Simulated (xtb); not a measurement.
# C3HFO (SMILES O=CC#CF) at GFN2-xTB

What is the adiabatic singlet–triplet gap of C3HFO at GFN2-xTB? 

Program for the calculation: xtb 6.7.1.

1 further run of the same task is left out (set aside as unsound or not needed).

### 1 The molecule

C3HFO: 6 atoms, total charge 0, spin state singlet. SMILES: `O=CC#CF`. The shape comes from a force field and isn't a relaxed structure. The run starts from this shape.

Bond lengths: O1–C2 1.283 Å, C2–C3 1.450 Å, C3–C4 1.200 Å, C4–F5 1.349 Å, C2–H6 1.110 Å. Angles: O1–C2–C3 121.2°, C2–C3–C4 173.7°, C3–C4–F5 171.6°, O1–C2–H6 124.1°, C3–C2–H6 114.7°.

### 2 An optimisation with harmonic vibrations at GFN2-xTB

Input file struc.sdf:

```

     RDKit          3D

  6  5  0  0  0  0  0  0  0  0999 V2000
    0.4858   -1.6485    1.2409 O   0  0  0  0  0  0  0  0  0  0  0  0
   -0.0291   -0.4897    1.0487 C   0  0  0  0  0  0  0  0  0  0  0  0
   -0.0402    0.1188   -0.2679 C   0  0  0  0  0  0  0  0  0  0  0  0
    0.0805    0.6343   -1.3452 C   0  0  0  0  0  0  0  0  0  0  0  0
    0.0212    1.1879   -2.5741 F   0  0  0  0  0  0  0  0  0  0  0  0
   -0.4760    0.1333    1.8514 H   0  0  0  0  0  0  0  0  0  0  0  0
  2  1  2  0
  3  2  1  0
  4  3  3  0
  5  4  1  0
  6  2  1  0
M  END
$$$$
```

The run is started by

```console
$ xtb struc.sdf --gfn2 -c 0 --json --ohess -P 1 > struc.out
```

The log of the run:

```text
* xtb version 6.7.1
[...]
          :  # basis functions                  21          :
[...]
          :  # electrons                        26          :
[...]
          :  Hamiltonian                  GFN2-xTB          :
[...]
          :  net charge                          0          :
          :  unpaired electrons                  0          :
[...]
   *** convergence criteria satisfied after 11 iterations ***
[...]
   *** GEOMETRY OPTIMIZATION CONVERGED AFTER 14 ITERATIONS ***
[...]
   *** convergence criteria satisfied after 3 iterations ***
[...]
         ::                     SUMMARY                     ::
         :::::::::::::::::::::::::::::::::::::::::::::::::::::
         :: total energy             -15.615558977228 Eh    ::
         :: gradient norm              0.000311006524 Eh/a0 ::
         :: HOMO-LUMO gap              3.364680200348 eV    ::
         ::.................................................::
         :: SCC energy               -15.824895151659 Eh    ::
         :: -> isotropic ES            0.025183282738 Eh    ::
         :: -> anisotropic ES          0.003102627283 Eh    ::
         :: -> anisotropic XC          0.001035544973 Eh    ::
         :: -> dispersion             -0.002484654629 Eh    ::
         :: repulsion energy           0.209336174431 Eh    ::
         :: add. restraining           0.000000000000 Eh    ::
         :: total charge              -0.000000000000 e     ::
         :::::::::::::::::::::::::::::::::::::::::::::::::::::
[...]
        13        2.0000           -0.4333231             -11.7913 (HOMO)
        14                         -0.3096734              -8.4266 (LUMO)
[...]
     #   Z          covCN         q      C6AA      α(0)
     1   8          0.857    -0.291    19.627     5.940
     2   6          2.758     0.243    22.925     7.841
     3   6          1.962    -0.072    33.021     9.280
     4   6          1.766     0.175    27.038     8.407
     5   9          0.785    -0.103    10.281     3.787
     6   1          0.922     0.048     2.349     2.397
[...]
     #   Z sym  total        # sym  WBO       # sym  WBO       # sym  WBO
 ---------------------------------------------------------------------------
     1   8      2.119 --     2      1.894
     2   6      3.934 --     1      1.894     3      1.079     6      0.917
     3   6      3.969 --     4      2.652     2      1.079     5      0.172
     4   6      3.880 --     3      2.652     5      1.085
     5   9      1.300 --     4      1.085     3      0.172
     6   1      0.998 --     2      0.917
 ---------------------------------------------------------------------------
molecular dipole:
                 x           y           z       tot (Debye)
 q only:       -0.286       0.608       0.019
   full:       -0.365       0.800      -0.021       2.236
molecular quadrupole (traceless):
[...]
 projected vibrational frequencies (cm⁻¹)
eigval :       -0.00    -0.00    -0.00    -0.00     0.00     0.00
eigval :      116.49   189.03   278.65   330.32   563.97   792.49
eigval :      901.41  1268.99  1352.43  1757.16  2412.04  2777.61
 reduced masses (amu)
    1:      8.92    2:     10.89    3:     13.17    4:      5.35    5:     10.70    6:      6.67
    7:     10.10    8:      4.09    9:     12.81   10:     12.31   11:     12.45   12:      6.88
   13:      1.75   14:      5.82   15:      1.27   16:     12.21   17:     11.91   18:      1.07
 IR intensities (km·mol⁻¹)
[...]
         ::                  THERMODYNAMIC                  ::
         :::::::::::::::::::::::::::::::::::::::::::::::::::::
         :: total free energy         -15.614763724386 Eh   ::
         ::.................................................::
         :: total energy              -15.615558977235 Eh   ::
         :: zero point energy           0.029025170241 Eh   ::
         :: G(RRHO) w/o ZPVE           -0.028229917392 Eh   ::
         :: G(RRHO) contrib.            0.000795252849 Eh   ::
         :::::::::::::::::::::::::::::::::::::::::::::::::::::
[...]
          | TOTAL ENERGY              -15.615558977235 Eh   |
          | TOTAL ENTHALPY            -15.580305541171 Eh   |
          | TOTAL FREE ENERGY         -15.614763724386 Eh   |
          | GRADIENT NORM               0.000310496090 Eh/α |
[...]
```

Standard error:

```text
normal termination of xtb
```

It also wrote vibspectrum:

```text
$vibrational spectrum
#  mode     symmetry     wave number   IR intensity    selection rules
#                         cm**(-1)      (km*mol⁻¹)        IR
     1                      -0.00         0.00000          -
     2                      -0.00         0.00000          -
     3                      -0.00         0.00000          -
     4                      -0.00         0.00000          -
     5                       0.00         0.00000          -
     6                       0.00         0.00000          -
     7        a            116.49         3.44894         YES
     8        a            189.03         1.83146         YES
     9        a            278.65         7.49638         YES
    10        a            330.32        14.49471         YES
    11        a            563.97         2.92611         YES
    12        a            792.49       145.89049         YES
    13        a            901.41         0.51426         YES
    14        a           1268.99        68.01937         YES
    15        a           1352.43        12.00236         YES
    16        a           1757.16       307.32041         YES
    17        a           2412.04       553.24762         YES
    18        a           2777.61        81.24363         YES
$end
```

Run time: 0.12 s. Hardware: 1 thread of Arm Neoverse V1, shared host.

### 3 The triplet: a structure relaxation at GFN2-xTB

Input file xtb.inp:

```
$chrg 0
$spin 2
$opt
   microcycle=10
   engine=inertial
$end
```

Input file start.xyz:

```xyz
6
C3HFO
O      0.45131000    -1.59448000     1.24471000
C     -0.00075000    -0.50752000     1.02244000
C     -0.00473000     0.13778000    -0.25623000
C      0.03329000     0.60703000    -1.36132000
F      0.03259000     1.17693000    -2.50253000
H     -0.46952000     0.11636000     1.80673000
```

The run is started by

```console
$ xtb --opt tight --gfn 2 --input xtb.inp --molden --norestart -- start.xyz > xtb.out
```

The log of the run (excerpt; [...] marks lines left out):

```text
* xtb version 6.7.1
[...]
          :  # basis functions                  21          :
[...]
          :  # electrons                        26          :
[...]
          :  Hamiltonian                  GFN2-xTB          :
[...]
          :  net charge                          0          :
          :  unpaired electrons                  2          :
[...]
   *** convergence criteria satisfied after 17 iterations ***
[...]
   *** GEOMETRY OPTIMIZATION CONVERGED AFTER 126 CYCLES ***
[...]
   *** convergence criteria satisfied after 3 iterations ***
[...]
         ::                     SUMMARY                     ::
         :::::::::::::::::::::::::::::::::::::::::::::::::::::
         :: total energy             -15.503001352314 Eh    ::
         :: gradient norm              0.000589164848 Eh/a0 ::
         :: HOMO-LUMO gap              3.109659302474 eV    ::
         ::.................................................::
         :: SCC energy               -15.676762274535 Eh    ::
         :: -> isotropic ES            0.023570742092 Eh    ::
         :: -> anisotropic ES          0.002559501533 Eh    ::
         :: -> anisotropic XC          0.000305600966 Eh    ::
         :: -> dispersion             -0.002424593215 Eh    ::
         :: repulsion energy           0.173760922221 Eh    ::
         :: add. restraining           0.000000000000 Eh    ::
         :: total charge               0.000000000003 e     ::
         :::::::::::::::::::::::::::::::::::::::::::::::::::::
[...]
        14        1.0000           -0.3411499              -9.2832 (HOMO)
        15                         -0.2268720              -6.1735 (LUMO)
[...]
molecular dipole:
                 x           y           z       tot (Debye)
 q only:       -0.253       0.663       0.313
   full:       -0.389       0.817       0.336       2.454
molecular quadrupole (traceless):
[...]
          | TOTAL ENERGY              -15.503001352314 Eh   |
          | GRADIENT NORM               0.000589164848 Eh/α |
          | HOMO-LUMO GAP               3.109659302474 eV   |
           -------------------------------------------------
[...]
```

Standard error:

```text
normal termination of xtb
```

It took 0.25 s on 1 thread of Arm Neoverse V1, shared host.

Steps, from the record of the run:

| step | energy from the first frame kept (eV) |
| --- | --- |
| 0 | 0.0000 |
| 6 | -0.2715 |
| 12 | -0.3047 |
| 18 | -0.3447 |
| 24 | -0.3766 |
| 30 | -0.3816 |
| 36 | -0.3826 |
| 42 | -0.3852 |
| 48 | -0.3916 |
| 54 | -0.3963 |
| 60 | -0.4015 |
| 66 | -0.4096 |
| 72 | -0.4125 |
| 78 | -0.4201 |
| 84 | -0.4712 |
| 90 | -0.5278 |
| 96 | -0.5710 |
| 102 | -0.5751 |
| 108 | -0.5769 |
| 114 | -0.5788 |
| 120 | -0.5803 |
| 126 | -0.5815 |

After the run. Bond lengths: O1–C2 1.236 Å, C2–C3 1.350 Å, C3–C4 1.267 Å, C4–F5 1.305 Å, C2–H6 1.127 Å. Angles: O1–C2–C3 140.1°, C2–C3–C4 157.8°, C3–C4–F5 137.5°, O1–C2–H6 114.6°, C3–C2–H6 104.9°.

### 4 Results

At GFN2-xTB:

| quantity | value |
| --- | --- |
| run 1, GFN2-xTB: total energy at the end | -15.61556 Eh |
| run 1, GFN2-xTB: dipole moment | 2.24 D |
| run 1, GFN2-xTB: HOMO energy | -11.79 eV |
| run 1, GFN2-xTB: LUMO energy | -8.43 eV |
| run 1, GFN2-xTB: HOMO–LUMO gap | 3.36 eV |
| run 1, GFN2-xTB: dispersion energy | -6.52 kJ/mol |
| run 1, GFN2-xTB: mean polarisability (D4 model) | 37.7 bohr³ |
| run 1, GFN2-xTB: lowest harmonic wavenumber | 116 cm⁻¹ |
| run 1, GFN2-xTB: highest harmonic wavenumber | 2778 cm⁻¹ |
| run 1, GFN2-xTB: zero-point energy | 76.2 kJ/mol |
| triplet: total energy at the end | -15.50300 Eh |
| triplet: dipole moment | 2.45 D |
| triplet: HOMO energy (partly filled) | -9.28 eV |
| triplet: LUMO energy | -6.17 eV |
| triplet: dispersion energy | -6.37 kJ/mol |
| triplet: mean polarisability (D4 model) | 37.4 bohr³ |
| adiabatic energy of the triplet above the singlet (no zero-point term) | 3.063 eV |

What this shows: The method runs without spin polarisation, so open shells lack the exchange term that lowers high spin: such gaps come out too high and can have the wrong sign. The adiabatic energy of the triplet above the singlet (no zero-point term) is 3.06 eV (71 kcal/mol). All 12 modes (run 1, GFN2-xTB) are real, so the shape is a minimum at this level. Mulliken charges (run 1, GFN2-xTB) run from -0.29 on O1 to +0.24 on C2. The optimisation (triplet) took 126 steps and changed the energy by -0.581 eV. Mulliken charges (triplet) run from -0.28 on O1 to +0.17 on C2.
